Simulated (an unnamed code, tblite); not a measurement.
Bond stretch in CHF3, SMILES FC(F)F. The C1–F5 bond (C1 also carries F, F, H; F5 carries nothing else) is varied alone, starting from the PBE0/def2-TZVP optimised geometry.

Methods: UKS-PBE0 = unnamed code with unrestricted PBE0/cc-pVTZ; RKS-PBE0 = restricted PBE0/cc-pVTZ in the unnamed code; GFN2-xTB, 300 K electronic temperature (tblite); UCCSD = CCSD on UHF/cc-pVTZ, frozen core (unnamed code).

Energies are in kcal/mol, each relative to the lowest point of its own curve near equilibrium.

| R / Å | UKS-PBE0 | RKS-PBE0 | GFN2-xTB | UCCSD |
|---|---|---|---|---|
| 1.06 | 65.9 | 65.9 | 60.2 | 66.8 |
| 1.12 | 34.3 | 34.3 | 30.4 | 34.7 |
| 1.20 | 10.9 | 10.9 | 9.2 | 10.9 |
| 1.27 | 2.0 | 2.0 | 1.6 | 1.9 |
| 1.30 | 0.5 | 0.5 | 0.3 | 0.4 |
| 1.33 | 0.0 | 0.0 | 0.0 | 0.0 |
| 1.37 | 0.7 | 0.7 | 0.7 | 0.8 |
| 1.39 | 1.5 | 1.5 | 1.4 | 1.7 |
| 1.47 | 7.0 | 7.0 | 6.2 | 7.7 |
| 1.57 | 17.1 | 17.1 | 14.6 | 18.6 |
| 1.66 | 27.9 | 27.9 | 23.2 | 30.1 |
| 1.83 | 49.1 | 49.1 | 39.8 | 53.1 |
| 2.02 | 71.5 | 71.5 | 57.3 | 77.9 |
| 2.19 | 88.6 | 89.1 | 71.2 | 96.3 |
| 2.40 | 102.6 | 107.5 | 85.1 | 111.7 |
| 2.72 | 114.6 | 129.0 | 99.4 | 121.7 |
| 2.92 | 119.0 | 139.1 | 104.9 | 124.0 |
| 3.24 | 123.4 | 151.2 | 109.7 | 125.4 |
| 3.59 | 126.0 | 160.4 | 111.6 | 126.0 |
| 3.99 | 127.4 | 167.3 | — | 126.1 |
| 4.64 | 128.2 | 173.8 | — | 126.2 |

At the longest distance, 4.64 Å, RKS-PBE0 lies highest above its minimum (173.8 kcal/mol) and UCCSD lowest (126.2 kcal/mol).

Dashes: no converged value, or the column stops at the first point that the program doubted or that broke a chosen test of continuity, which isn't proof of a fault.

The unrestricted determinant behind UKS-PBE0 is spin-contaminated at 2.19 to 4.64 Å (<S²> up to 1.0, against 0.00 for a pure singlet). The restricted form behind RKS-PBE0 keeps the bonding electrons paired and can't separate into open-shell fragments. The unrestricted determinant behind UCCSD is spin-contaminated at 1.83 to 4.64 Å (<S²> up to 1.0, against 0.00 for a pure singlet).
